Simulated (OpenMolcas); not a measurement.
# C4H6O (SMILES C/C=C/C=O): HF/def2-TZVP

Aim: the vertical ionisation energy of C4H6O at HF/def2-TZVP, from 2 runs. 

The calculation is run with OpenMolcas 26.06.

## Step 1: The molecule

C4H6O: 11 atoms, total charge 0, spin state singlet. As SMILES, `C/C=C/C=O`. The coordinates come from a GFN2-xTB relaxation. This is one conformer, not always the lowest.

Bond lengths: C1–C2 1.489 Å, C2–C3 1.335 Å, C3–C4 1.456 Å, C4–O5 1.206 Å, C1–H6 1.089 Å, C1–H7 1.090 Å, C1–H8 1.086 Å, C2–H9 1.083 Å, C3–H10 1.082 Å, C4–H11 1.110 Å. Some angles: C1–C2–C3 124.2°, C2–C3–C4 122.4°, C3–C4–O5 125.3°, C1–C2–H9 116.9°, C3–C2–H9 118.9°, C2–C1–H6 110.3°, C2–C1–H7 110.2°, C2–C1–H8 111.5°, C2–C3–H10 121.3°, C4–C3–H10 116.3°.

## Step 2: The energy at HF/def2-TZVP

job.input

```
* C4H6O Hartree-Fock

&GATEWAY
 BasLib
 $CurrDir
 Coord
 11
 angstrom
 C       -0.408880       0.395320       1.663270
 C       -0.032690      -0.324060       0.414910
 C        0.117700       0.263550      -0.773820
 C        0.486280      -0.479280      -1.970250
 O        0.636050      -0.002280      -3.067330
 H        0.316320       1.178750       1.880530
 H       -1.377400       0.879250       1.541540
 H       -0.459940      -0.280170       2.511920
 H        0.125010      -1.392750       0.493560
 H       -0.029790       1.327850      -0.897460
 H        0.627340      -1.566190      -1.796850
 Basis
 def2-TZVP
 Group
 NoSym

&SEWARD

&SCF
 PrOrbitals
 0
```

The basis set def2-TZVP is read from a file made from the Basis Set Exchange's data (not shown).

Run with:

```sh
$ export MOLCAS_MEM=1860
$ pymolcas job.input > job.log
```

The log of the run:

```text
--- Start Module: gateway ---
[...]
--- Stop Module: gateway /rc=_RC_ALL_IS_WELL_ ---
--- Start Module: seward ---
[...]
      Basis functions          191
--- Stop Module: seward /rc=_RC_ALL_IS_WELL_ ---
[...]
--- Start Module: scf ---
[...]
       Convergence after  13 Iterations
[...]
::    Total SCF energy                               -229.8912834343
[...]
      Total spin, S                                     0.0000000000
[...]
      Total electronic charge=   38.000000
      Total            charge=   -0.000000
[...]
      Dipole Moment (debye):
      Origin of the operator (angstrom)=    0.1616   -0.0232   -0.7608
                   X= -7.7710E-01               Y= -7.8639E-01               Z=  4.3576E+00           Total=  4.4957E+00
      Quadrupole Moment (debye*angstrom):
[...]
--- Stop Module: scf /rc=_RC_ALL_IS_WELL_ ---
[...]
```

It took 87 s on 1 thread of Arm Neoverse V1, shared host; peak memory 1.8 GiB.

## Step 3: The doublet cation at the same level

job.inp

```
>>> EXPORT MOLCAS_PRINT=2

&gateway
  baslib
  $CurrDir
  coord
  11
  angstrom
  C       -0.408880       0.395320       1.663270
  C       -0.032690      -0.324060       0.414910
  C        0.117700       0.263550      -0.773820
  C        0.486280      -0.479280      -1.970250
  O        0.636050      -0.002280      -3.067330
  H        0.316320       1.178750       1.880530
  H       -1.377400       0.879250       1.541540
  H       -0.459940      -0.280170       2.511920
  H        0.125010      -1.392750       0.493560
  H       -0.029790       1.327850      -0.897460
  H        0.627340      -1.566190      -1.796850
  basis
  def2-TZVP
  group
  NoSym

&seward

&scf
  uhf
  charge
  1
  spin
  2
  prorbitals
  0
```

The basis set def2-TZVP is read from a file made from the Basis Set Exchange's data (not shown).

Run with:

```sh
$ export MOLCAS_MEM=1860
$ pymolcas job.inp > job.log
```

The log of the run:

```text
--- Start Module: gateway ---
[...]
--- Stop Module: gateway /rc=_RC_ALL_IS_WELL_ ---
--- Start Module: seward ---
[...]
      Basis functions          191
--- Stop Module: seward /rc=_RC_ALL_IS_WELL_ ---
[...]
--- Start Module: scf ---
[...]
       Convergence after  24 Iterations
[...]
::    Total SCF energy                               -229.5881544927
[...]
      Total spin, S                                     0.5219256871
[...]
      Total electronic charge=   37.000000
      Total            charge=    1.000000
[...]
      Dipole Moment (debye):
      Origin of the operator (angstrom)=    0.1616   -0.0232   -0.7608
                   X=  2.1759E-01               Y= -1.7291E+00               Z=  2.9140E-01           Total=  1.7670E+00
      Center of Charge (angstrom)
[...]
--- Stop Module: scf /rc=_RC_ALL_IS_WELL_ ---
[...]
```

Wall time 2.5 min (1 thread of Arm Neoverse V1, shared host); peak memory 1.7 GiB.

## Step 4: Outcome

Level: HF/def2-TZVP.

| quantity | value |
| --- | --- |
| singlet C4H6O: total energy | -229.89128 Eh |
| singlet C4H6O: dipole moment | 4.50 D |
| singlet C4H6O: HOMO energy | -10.38 eV |
| singlet C4H6O: LUMO energy | 2.29 eV |
| singlet C4H6O: HOMO–LUMO gap | 12.67 eV |
| doublet cation: total energy | -229.58815 Eh |
| doublet cation: HOMO energy (highest over α and β) | -16.37 eV |
| doublet cation: LUMO energy (lowest over α and β) | -5.28 eV |
| doublet cation: ⟨S²⟩ | 0.794 |
| vertical ionisation energy (to the doublet cation) | 8.249 eV |

In words: The vertical ionisation energy comes to 8.25 eV (796 kJ/mol). The negative HOMO energy of the first species, 10.38 eV, lies 2.13 eV above that difference.
